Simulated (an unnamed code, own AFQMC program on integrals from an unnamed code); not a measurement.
# AlNH (doublet): quantum Monte Carlo beside coupled cluster at distance Al1–N2 = 1.384 Å, cc-pVDZ, part 2 of 2

unnamed code, Gaussian basis, and an in-house AFQMC program on its integrals; all values are calculated; cc-pVDZ, frozen cores.

**10. Phaseless AFQMC, CISD trial on UHF**

It reads the integrals that the CCSD(T) run on this determinant wrote.

Launch:

```
afqmc ham --method phaseless --trial cisd --walkers 60 --populations 1 --least-time 40 --time-step 0.005 --steps-per-block 50 --equilibration-blocks 28 --max-blocks 300 --target-error 0.00036 --factor-cut 1e-05 --start spin_pure --seed 8256 --release-times 0.24,0.51,0.99,1.62,2.4 --release-step 0.03 --release-every 4 --taylor-order 6
```

Log:

```text
orbitals 31  electrons 5 4  factors 234 of 362
reference energy -296.76875348 Eh
CCSD correlation -0.22470381 Eh in 15 cycles, weight of the determinant in the CISD state 0.8847
energy of the start -296.992902 Eh
 block  time / (1/Eh)  mean weight  energy / Eh
     1     0.250  0.9982  -296.991140
     2     0.500  0.9994  -296.992272
     3     0.750  0.9982  -296.994520
     4     1.000  0.9996  -296.994062
     5     1.250  0.9998  -296.993485
     6     1.500  1.0003  -297.000360
     7     1.750  0.9982  -296.996610
     8     2.000  1.0002  -297.001754
     9     2.250  1.0013  -296.995663
    10     2.500  1.0011  -296.997414
    17     4.250  0.9997  -297.001954
    25     6.250  0.9987  -296.995897
    33     8.250  0.9997  -297.001703
    41    10.250  1.0003  -296.993778
    49    12.250  0.9999  -297.003955
    57    14.250  1.0001  -297.001082
    65    16.250  1.0023  -296.999629
    73    18.250  1.0016  -297.007514
    81    20.250  0.9991  -297.006439
    89    22.250  1.0018  -297.008351
    97    24.250  1.0044  -297.006089
   105    26.250  0.9996  -297.006948
   113    28.250  1.0005  -297.000291
   121    30.250  0.9975  -297.005221
   129    32.250  1.0004  -296.996698
   137    34.250  0.9994  -296.999414
   145    36.250  0.9980  -297.006163
   153    38.250  1.0015  -296.998270
   161    40.250  0.9995  -297.015486
   169    42.250  0.9999  -296.989777
   177    44.250  1.0009  -296.996347
   185    46.250  1.0002  -296.993515
   193    48.250  0.9989  -296.998153
   201    50.250  1.0003  -297.007219
   209    52.250  1.0007  -297.004054
   217    54.250  0.9996  -296.996631
   225    56.250  0.9980  -297.001735
   233    58.250  1.0018  -297.005259
   241    60.250  1.0010  -297.024383
   249    62.250  0.9976  -297.011909
   257    64.250  0.9993  -297.000310
   265    66.250  0.9990  -297.001693
   273    68.250  1.0000  -297.004211
   281    70.250  0.9986  -297.008088
   289    72.250  0.9987  -297.002526
   297    74.250  0.9995  -297.000251
   305    76.250  0.9995  -297.018285
   313    78.250  0.9994  -297.025808
   321    80.250  1.0022  -296.997799
blocks merged  error / Eh  count
     1  0.000417  300
     2  0.000509  150
     4  0.000568  75
     8  0.000595  37
    16  0.000589  18
    32  0.000712  9
released: time / (1/Eh)  energy / Eh  error  mean overlap
  0.24  -297.003774  0.000790  1.0026
  0.51  -297.004589  0.000826  0.9979
  0.99  -297.003113  0.000636  1.0095
  1.62  -297.005112  0.000577  0.9909
  2.40  -297.004450  0.000958  1.0136
energy -297.003210 +/- 0.000595 Eh
```

Energy -8081.8691 ± 0.0162 eV. Caveats: constraint bias not in the error; error above the target.

**11. Phaseless AFQMC, single-determinant trial on UHF**

It reads the integrals that the CCSD(T) run on this determinant wrote.

Launch:

```
afqmc ham --method phaseless --trial hf --walkers 120 --populations 1 --least-time 40 --time-step 0.005 --steps-per-block 20 --equilibration-blocks 112 --max-blocks 600 --target-error 0.00108 --factor-cut 1e-05 --start spin_pure --seed 275 --taylor-order 6
```

Log:

```text
orbitals 31  electrons 5 4  factors 234 of 362
reference energy -296.76875348 Eh
CCSD correlation -0.22470381 Eh in 15 cycles, weight of the determinant in the CISD state 0.8847
energy of the start -296.769073 Eh
 block  time / (1/Eh)  mean weight  energy / Eh
     1     0.100  1.0015  -296.828458
     2     0.200  1.0030  -296.875728
     3     0.300  1.0006  -296.901729
     4     0.400  1.0004  -296.936128
     5     0.500  0.9996  -296.945848
     6     0.600  1.0025  -296.952936
     7     0.700  1.0004  -296.950976
     8     0.800  1.0020  -296.954763
     9     0.900  1.0015  -296.958561
    10     1.000  0.9986  -296.967751
    18     1.800  1.0000  -296.997749
    35     3.500  0.9993  -296.978056
    52     5.200  1.0014  -297.041903
    69     6.900  1.0012  -296.996709
    86     8.600  1.0013  -296.998796
   103    10.300  1.0016  -296.993976
   120    12.000  1.0003  -297.015688
   137    13.700  0.9999  -297.010819
   154    15.400  0.9994  -296.996932
   171    17.100  0.9997  -296.978001
   188    18.800  0.9995  -297.004496
   205    20.500  0.9978  -296.973815
   222    22.200  1.0009  -296.992554
   239    23.900  1.0000  -296.968779
   256    25.600  1.0016  -297.034869
   273    27.300  1.0004  -296.991226
   290    29.000  1.0012  -297.003833
   307    30.700  0.9999  -296.993426
   324    32.400  1.0009  -297.016563
   341    34.100  1.0021  -297.015528
   358    35.800  0.9989  -296.997036
   375    37.500  1.0003  -297.014958
   392    39.200  0.9997  -296.984672
   409    40.900  0.9998  -297.059468
   426    42.600  1.0004  -297.039400
   443    44.300  1.0019  -297.005149
   460    46.000  0.9991  -297.011855
   477    47.700  1.0002  -297.051374
   494    49.400  0.9990  -296.990555
   511    51.100  1.0011  -297.071586
   528    52.800  1.0014  -297.008009
   545    54.500  1.0024  -296.978392
   562    56.200  0.9976  -297.032656
   579    57.900  1.0000  -297.011462
   596    59.600  0.9992  -296.998500
   613    61.300  1.0009  -297.021521
   630    63.000  1.0021  -296.971636
   647    64.700  0.9979  -296.959968
   664    66.400  0.9982  -296.989957
   681    68.100  1.0012  -297.008933
   698    69.800  1.0054  -297.100387
blocks merged  error / Eh  count
     1  0.001212  600
     2  0.001620  300
     4  0.002164  150
     8  0.002757  75
    16  0.003382  37
    32  0.003413  18
    64  0.004298  9
energy -297.005606 +/- 0.003413 Eh
```

Energy -8081.9343 ± 0.0929 eV. The run doesn't count as converged. Caveats: constraint bias not in the error; error above the target.

**12. Free-projection AFQMC, CISD trial on UHF**

It reads the integrals that the CCSD(T) run on this determinant wrote.

Launch:

```
afqmc ham --method free --trial cisd --walkers 60 --time-step 0.03 --max-blocks 80 --target-error 0.00036 --factor-cut 1e-05 --seed 1222 --times 0,0.3,0.6,1.2,1.8,2.4,3.6,4.8,6 --taylor-order 8
```

Log:

```text
orbitals 31  electrons 5 4  factors 234 of 362
reference energy -296.76875348 Eh
CCSD correlation -0.22470381 Eh in 15 cycles, weight of the determinant in the CISD state 0.8847
repeat  energy at the last time / Eh  error
    10  -297.005852  0.005290
    20  -297.007414  0.003368
    30  -297.005619  0.002428
    40  -297.006308  0.002170
    50  -297.005616  0.001865
    60  -297.005053  0.001615
    70  -297.004581  0.001429
    80  -297.004645  0.001327
time / (1/Eh)  energy / Eh  error  mean overlap
  0.00  -296.993532  0.000257  1.1312
  0.30  -296.998957  0.000325  1.1404
  0.60  -297.001086  0.000291  1.1405
  1.20  -297.003215  0.000477  1.1378
  1.80  -297.003121  0.000426  1.1431
  2.40  -297.003822  0.000498  1.1497
  3.60  -297.003936  0.000616  1.1385
  4.80  -297.005156  0.001203  1.1192
  6.00  -297.004645  0.001327  1.0937
energy -297.004645 +/- 0.001327 Eh
```

Energy -8081.9081 ± 0.0361 eV. The run doesn't count as converged. Caveats: remainder of the start not in the error; error above the target.

**13. Phaseless AFQMC, CISD trial on UHF (settings varied)**

It reads the integrals that the CCSD(T) run on this determinant wrote.

Launch:

```
afqmc ham --method phaseless --trial cisd --walkers 160 --populations 1 --least-time 40 --time-step 0.02 --steps-per-block 10 --equilibration-blocks 15 --max-blocks 200 --target-error 0.00072 --factor-cut 1e-05 --start spin_pure --seed 8331 --release-times 0.2,0.4 --release-step 0.02 --release-every 5 --taylor-order 4
```

Log:

```text
orbitals 31  electrons 5 4  factors 234 of 362
reference energy -296.76875348 Eh
CCSD correlation -0.22470381 Eh in 15 cycles, weight of the determinant in the CISD state 0.8847
energy of the start -296.992902 Eh
 block  time / (1/Eh)  mean weight  energy / Eh
     1     0.200  0.9946  -296.990929
     2     0.400  0.9973  -296.994266
     3     0.600  1.0014  -296.994409
     4     0.800  0.9998  -296.996228
     5     1.000  1.0063  -296.996070
     6     1.200  0.9970  -297.001452
     7     1.400  0.9983  -296.999113
     8     1.600  1.0006  -297.000522
     9     1.800  1.0014  -297.005570
    10     2.000  1.0053  -297.003261
    11     2.200  1.0034  -297.007044
    16     3.200  1.0006  -297.005477
    21     4.200  1.0026  -296.999396
    26     5.200  0.9955  -297.003790
    31     6.200  1.0033  -296.998419
    36     7.200  1.0000  -296.999217
    41     8.200  0.9940  -297.003855
    46     9.200  1.0055  -297.004365
    51    10.200  1.0001  -297.003942
    56    11.200  1.0024  -297.006102
    61    12.200  1.0070  -297.000662
    66    13.200  0.9996  -297.003359
    71    14.200  1.0004  -297.003425
    76    15.200  0.9947  -297.015280
    81    16.200  1.0019  -297.009971
    86    17.200  0.9936  -297.007869
    91    18.200  1.0014  -297.008092
    96    19.200  0.9973  -297.004887
   101    20.200  0.9974  -296.998309
   106    21.200  1.0030  -296.999576
   111    22.200  1.0039  -296.997042
   116    23.200  0.9961  -297.001940
   121    24.200  0.9964  -297.002263
   126    25.200  1.0014  -296.999438
   131    26.200  1.0066  -297.006689
   136    27.200  1.0062  -297.002990
   141    28.200  1.0011  -297.007502
   146    29.200  0.9995  -296.999194
   151    30.200  0.9959  -296.999183
   156    31.200  1.0015  -296.996660
   161    32.200  0.9986  -297.003196
   166    33.200  0.9934  -297.009427
   171    34.200  0.9996  -297.001320
   176    35.200  1.0023  -297.006184
   181    36.200  1.0048  -296.997369
   186    37.200  1.0021  -296.998634
   191    38.200  1.0000  -297.002571
   196    39.200  1.0033  -297.009967
   201    40.200  0.9970  -296.998981
   206    41.200  1.0014  -296.994111
   211    42.200  0.9982  -296.997434
blocks merged  error / Eh  count
     1  0.000406  200
     2  0.000530  100
     4  0.000647  50
     8  0.000814  25
    16  0.000974  12
released: time / (1/Eh)  energy / Eh  error  mean overlap
  0.20  -297.004468  0.000836  0.9971
  0.40  -297.004971  0.000698  0.9878
energy -297.003232 +/- 0.000814 Eh
```

Energy -8081.8697 ± 0.0222 eV. The run doesn't count as converged. Caveats: constraint bias not in the error; error not settled.

**14. AFQMC on the ladder**

On the UHF determinant, counted from CCSDT(Q) (a yardstick, not exact):

| level | energy (eV) | from CCSDT(Q) (kcal/mol) | statistical error (kcal/mol) |
| --- | --- | --- | --- |
| HF | -8075.4892 | +148.18 |  |
| MP2 | -8081.3294 | +13.50 |  |
| CCSD | -8081.6037 | +7.17 |  |
| CCSD(T) | -8081.8571 | +1.33 |  |
| CCSDT(Q) | -8081.9147 | 0.00 |  |
| Phaseless AFQMC, CISD trial, step 0.005, 60 walkers | -8081.8691 | +1.05 | 0.37 |

The functionals' totals stand on their own zeros and serve differences with other points: PBE -8092.644 eV; r2SCAN -8096.580 eV; PBE0 -8093.219 eV; B3LYP -8098.687 eV; wB97M-V -8097.138 eV; B2PLYP -8093.443 eV.

**15. Summary of results**

The summary covers parts 1 to 2.

```
                                        quantity                  value
                    CCSD(T) on UHF from CCSDT(Q)         +1.33 kcal/mol
Phaseless AFQMC, CISD trial on UHF from CCSDT(Q)  +1.05 ± 0.37 kcal/mol
```

**Reading.** On UHF the phaseless walk with the CISD trial lies +1.05 kcal/mol from CCSDT(Q), within three error bars. Error bars are statistical and leave out the constraint, the time step and what remains of the start.
